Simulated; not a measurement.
Molecular dynamics of H$_{6}$NSi

The input (input.yaml):

```yaml
crystal:
  periodic: [false, false, false]
  atoms:
    - { symbol: H, position_ang: [-0.608305, 0.005389, -0.117085] }
    - { symbol: "N", position_ang: [-0.971431, -0.644063, -1.572714] }
    - { symbol: Si, position_ang: [0.343804, 0.456119, 1.038746] }
    - { symbol: H, position_ang: [-0.296455, -0.079093, -2.115396] }
    - { symbol: H, position_ang: [-0.447099, -1.524222, -1.432365] }
    - { symbol: H, position_ang: [-0.437486, 1.052672, 2.161788] }
    - { symbol: H, position_ang: [1.310054, 1.463639, 0.506256] }
    - { symbol: H, position_ang: [1.106819, -0.730439, 1.530772] }
magnetization:
  spin_polarized: true
  initial_magnetization: 1
basis:
  gaussian: { orbitals: def2-SVP }
hamiltonian:
  xc: r2scan
md:
  timestep: 0.5
  n_steps: 200
  ensemble: nve
  temperature: 100.0
  initial_velocities: maxwell_boltzmann
  seed: 5265
```

Command:

```bash
$ dft run input.yaml --threads 2 --pin off --max-ram 3072MiB --backend cpu --events-out ev --progress --plain --runs-dir out
```

It starts at the highest image of a converged band, a first-order saddle point between two minima.

Output, in part (one step line in 4, the closing report, with atoms numbered from 0):

```
md step     0: t =     0.00 fs  T =   100.0 K  F+E_penalty+E_count = -9457.27646969 eV  E_kin = 0.077556 eV  conserved = -9457.19891369 eV  (29 SCF iters)
md step     4: t =     2.00 fs  T =    79.2 K  F+E_penalty+E_count = -9457.26011879 eV  E_kin = 0.061420 eV  conserved = -9457.19869875 eV  (27 SCF iters)
md step     8: t =     4.00 fs  T =    60.0 K  F+E_penalty+E_count = -9457.24527572 eV  E_kin = 0.046547 eV  conserved = -9457.19872868 eV  (27 SCF iters)
md step    12: t =     6.00 fs  T =    42.5 K  F+E_penalty+E_count = -9457.23172147 eV  E_kin = 0.032969 eV  conserved = -9457.19875251 eV  (33 SCF iters)
md step    16: t =     8.00 fs  T =    26.0 K  F+E_penalty+E_count = -9457.21880646 eV  E_kin = 0.020159 eV  conserved = -9457.19864775 eV  (28 SCF iters)
md step    20: t =    10.00 fs  T =    28.7 K  F+E_penalty+E_count = -9457.22102417 eV  E_kin = 0.022247 eV  conserved = -9457.19877740 eV  (27 SCF iters)
md step    24: t =    12.00 fs  T =    29.4 K  F+E_penalty+E_count = -9457.22143702 eV  E_kin = 0.022827 eV  conserved = -9457.19860955 eV  (26 SCF iters)
md step    28: t =    14.00 fs  T =    58.0 K  F+E_penalty+E_count = -9457.24377808 eV  E_kin = 0.044987 eV  conserved = -9457.19879154 eV  (26 SCF iters)
md step    32: t =    16.00 fs  T =    74.0 K  F+E_penalty+E_count = -9457.25618321 eV  E_kin = 0.057397 eV  conserved = -9457.19878653 eV  (33 SCF iters)
md step    36: t =    18.00 fs  T =    77.9 K  F+E_penalty+E_count = -9457.25908637 eV  E_kin = 0.060394 eV  conserved = -9457.19869233 eV  (27 SCF iters)
md step    40: t =    20.00 fs  T =    87.9 K  F+E_penalty+E_count = -9457.26698323 eV  E_kin = 0.068148 eV  conserved = -9457.19883523 eV  (27 SCF iters)
md step    44: t =    22.00 fs  T =    75.6 K  F+E_penalty+E_count = -9457.25732157 eV  E_kin = 0.058609 eV  conserved = -9457.19871237 eV  (27 SCF iters)
md step    48: t =    24.00 fs  T =    62.9 K  F+E_penalty+E_count = -9457.24757795 eV  E_kin = 0.048786 eV  conserved = -9457.19879242 eV  (35 SCF iters)
md step    52: t =    26.00 fs  T =    39.9 K  F+E_penalty+E_count = -9457.22963258 eV  E_kin = 0.030982 eV  conserved = -9457.19865016 eV  (27 SCF iters)
md step    56: t =    28.00 fs  T =    40.9 K  F+E_penalty+E_count = -9457.23040998 eV  E_kin = 0.031742 eV  conserved = -9457.19866778 eV  (28 SCF iters)
md step    60: t =    30.00 fs  T =    60.8 K  F+E_penalty+E_count = -9457.24598308 eV  E_kin = 0.047169 eV  conserved = -9457.19881365 eV  (27 SCF iters)
md step    64: t =    32.00 fs  T =    66.2 K  F+E_penalty+E_count = -9457.25001406 eV  E_kin = 0.051362 eV  conserved = -9457.19865253 eV  (29 SCF iters)
md step    68: t =    34.00 fs  T =    88.4 K  F+E_penalty+E_count = -9457.26733511 eV  E_kin = 0.068565 eV  conserved = -9457.19876993 eV  (27 SCF iters)
md step    72: t =    36.00 fs  T =   105.4 K  F+E_penalty+E_count = -9457.28052306 eV  E_kin = 0.081781 eV  conserved = -9457.19874217 eV  (36 SCF iters)
md step    76: t =    38.00 fs  T =   117.5 K  F+E_penalty+E_count = -9457.28996123 eV  E_kin = 0.091155 eV  conserved = -9457.19880653 eV  (30 SCF iters)
md step    80: t =    40.00 fs  T =   110.4 K  F+E_penalty+E_count = -9457.28439664 eV  E_kin = 0.085587 eV  conserved = -9457.19881003 eV  (36 SCF iters)
md step    84: t =    42.00 fs  T =    86.6 K  F+E_penalty+E_count = -9457.26581366 eV  E_kin = 0.067172 eV  conserved = -9457.19864145 eV  (30 SCF iters)
md step    88: t =    44.00 fs  T =    84.5 K  F+E_penalty+E_count = -9457.26435427 eV  E_kin = 0.065571 eV  conserved = -9457.19878334 eV  (36 SCF iters)
md step    92: t =    46.00 fs  T =    77.4 K  F+E_penalty+E_count = -9457.25874926 eV  E_kin = 0.060041 eV  conserved = -9457.19870785 eV  (30 SCF iters)
md step    96: t =    48.00 fs  T =    78.1 K  F+E_penalty+E_count = -9457.25930469 eV  E_kin = 0.060599 eV  conserved = -9457.19870529 eV  (30 SCF iters)
md step   100: t =    50.00 fs  T =    91.8 K  F+E_penalty+E_count = -9457.26991687 eV  E_kin = 0.071198 eV  conserved = -9457.19871917 eV  (30 SCF iters)
md step   104: t =    52.00 fs  T =   114.4 K  F+E_penalty+E_count = -9457.28742139 eV  E_kin = 0.088724 eV  conserved = -9457.19869747 eV  (29 SCF iters)
md step   108: t =    54.00 fs  T =   144.4 K  F+E_penalty+E_count = -9457.31084763 eV  E_kin = 0.111998 eV  conserved = -9457.19884973 eV  (34 SCF iters)
md step   112: t =    56.00 fs  T =   148.4 K  F+E_penalty+E_count = -9457.31384421 eV  E_kin = 0.115101 eV  conserved = -9457.19874301 eV  (34 SCF iters)
md step   116: t =    58.00 fs  T =   146.5 K  F+E_penalty+E_count = -9457.31238298 eV  E_kin = 0.113621 eV  conserved = -9457.19876169 eV  (27 SCF iters)
md step   120: t =    60.00 fs  T =   139.0 K  F+E_penalty+E_count = -9457.30655153 eV  E_kin = 0.107771 eV  conserved = -9457.19878012 eV  (29 SCF iters)
md step   124: t =    62.00 fs  T =   122.1 K  F+E_penalty+E_count = -9457.29336673 eV  E_kin = 0.094667 eV  conserved = -9457.19869991 eV  (29 SCF iters)
md step   128: t =    64.00 fs  T =   114.1 K  F+E_penalty+E_count = -9457.28726285 eV  E_kin = 0.088522 eV  conserved = -9457.19874040 eV  (30 SCF iters)
md step   132: t =    66.00 fs  T =   112.0 K  F+E_penalty+E_count = -9457.28556630 eV  E_kin = 0.086889 eV  conserved = -9457.19867685 eV  (30 SCF iters)
md step   136: t =    68.00 fs  T =   126.5 K  F+E_penalty+E_count = -9457.29688175 eV  E_kin = 0.098132 eV  conserved = -9457.19874991 eV  (30 SCF iters)
md step   140: t =    70.00 fs  T =   141.8 K  F+E_penalty+E_count = -9457.30871388 eV  E_kin = 0.109949 eV  conserved = -9457.19876484 eV  (30 SCF iters)
md step   144: t =    72.00 fs  T =   153.2 K  F+E_penalty+E_count = -9457.31750469 eV  E_kin = 0.118797 eV  conserved = -9457.19870776 eV  (30 SCF iters)
md step   148: t =    74.00 fs  T =   171.1 K  F+E_penalty+E_count = -9457.33146929 eV  E_kin = 0.132665 eV  conserved = -9457.19880425 eV  (35 SCF iters)
md step   152: t =    76.00 fs  T =   174.3 K  F+E_penalty+E_count = -9457.33396644 eV  E_kin = 0.135182 eV  conserved = -9457.19878477 eV  (35 SCF iters)
md step   156: t =    78.00 fs  T =   163.1 K  F+E_penalty+E_count = -9457.32524194 eV  E_kin = 0.126468 eV  conserved = -9457.19877345 eV  (29 SCF iters)
md step   160: t =    80.00 fs  T =   142.7 K  F+E_penalty+E_count = -9457.30940935 eV  E_kin = 0.110671 eV  conserved = -9457.19873829 eV  (28 SCF iters)
md step   164: t =    82.00 fs  T =   125.5 K  F+E_penalty+E_count = -9457.29598683 eV  E_kin = 0.097307 eV  conserved = -9457.19867998 eV  (29 SCF iters)
md step   168: t =    84.00 fs  T =   124.5 K  F+E_penalty+E_count = -9457.29527892 eV  E_kin = 0.096529 eV  conserved = -9457.19875007 eV  (34 SCF iters)
md step   172: t =    86.00 fs  T =   126.2 K  F+E_penalty+E_count = -9457.29661793 eV  E_kin = 0.097910 eV  conserved = -9457.19870837 eV  (28 SCF iters)
md step   176: t =    88.00 fs  T =   138.5 K  F+E_penalty+E_count = -9457.30614898 eV  E_kin = 0.107436 eV  conserved = -9457.19871323 eV  (28 SCF iters)
md step   180: t =    90.00 fs  T =   157.7 K  F+E_penalty+E_count = -9457.32114295 eV  E_kin = 0.122342 eV  conserved = -9457.19880110 eV  (29 SCF iters)
md step   184: t =    92.00 fs  T =   163.6 K  F+E_penalty+E_count = -9457.32567533 eV  E_kin = 0.126919 eV  conserved = -9457.19875669 eV  (31 SCF iters)
md step   188: t =    94.00 fs  T =   163.0 K  F+E_penalty+E_count = -9457.32516956 eV  E_kin = 0.126389 eV  conserved = -9457.19878071 eV  (35 SCF iters)
md step   192: t =    96.00 fs  T =   153.8 K  F+E_penalty+E_count = -9457.31804883 eV  E_kin = 0.119303 eV  conserved = -9457.19874535 eV  (35 SCF iters)
md step   196: t =    98.00 fs  T =   144.4 K  F+E_penalty+E_count = -9457.31071283 eV  E_kin = 0.111963 eV  conserved = -9457.19874971 eV  (28 SCF iters)
md step   200: t =   100.00 fs  T =   131.6 K  F+E_penalty+E_count = -9457.30084057 eV  E_kin = 0.102059 eV  conserved = -9457.19878116 eV  (28 SCF iters)
Total energy: -9457.30085087 eV, -347.5493958808 hartree
Atom 0 at    -0.971659     0.690659     0.669553 Å, force     0.022078    -0.047465    -0.035031 eV/Å
Atom 1 at    -1.092585    -0.841631    -2.000154 Å, force     0.317930     0.205724    -0.110201 eV/Å
Atom 2 at     0.409640     0.549929     1.227338 Å, force    -0.687536     0.364568    -0.039768 eV/Å
Atom 3 at    -0.183830    -0.388556    -2.254145 Å, force    -0.347092    -0.200300     0.141220 eV/Å
Atom 4 at    -0.784075    -1.545599    -1.306314 Å, force     0.037815     0.013504     0.000285 eV/Å
Atom 5 at     0.292602     0.895806     2.687960 Å, force     0.295546    -0.163841    -0.227430 eV/Å
Atom 6 at     1.268730     1.499410     0.472689 Å, force     0.180883     0.072729     0.101799 eV/Å
Atom 7 at     0.854971    -0.832151     0.949282 Å, force     0.180377    -0.244919     0.169127 eV/Å
Dipole moment:     0.387131    -0.077825     0.166319 e Å
```

The run went to its last step. The conserved energy stayed within 0.043 meV per atom of its start (net change 0.017 meV per atom), so the integration is sound. The kinetic energy rose, since the run started high on the potential surface and went downhill. It ends in pieces (H2N + H4Si), so much of that is their flight and rotation, not heat. A run of 0.1 ps of so small a system gives no equilibrium averages.

Between its relaxed ends the band would form H1–Si3 and break H1–N2. These pairs go: H1–Si3 1.56 → 1.50 Å, H1–N2 1.63 → 3.08 Å. In the last frame they stand as after the step (other bonds may differ from the relaxed reactants and products). It ends as H2N + H4Si. Pairs count as bonded within 1.25 times the sum of covalent radii (0.12 Å more for H–H).

Last frame:

```xyz
8
Properties=species:S:1:pos:R:3
H -0.972 0.691 0.670
N -1.093 -0.842 -2.000
Si 0.410 0.550 1.227
H -0.184 -0.389 -2.254
H -0.784 -1.546 -1.306
H 0.293 0.896 2.688
H 1.269 1.499 0.473
H 0.855 -0.832 0.949
```

Time of the run: 4.9 min on 2 threads of AMD EPYC 7R43 64-Core Processor (Zen 3) (shared host), peak memory 0.18 GiB.
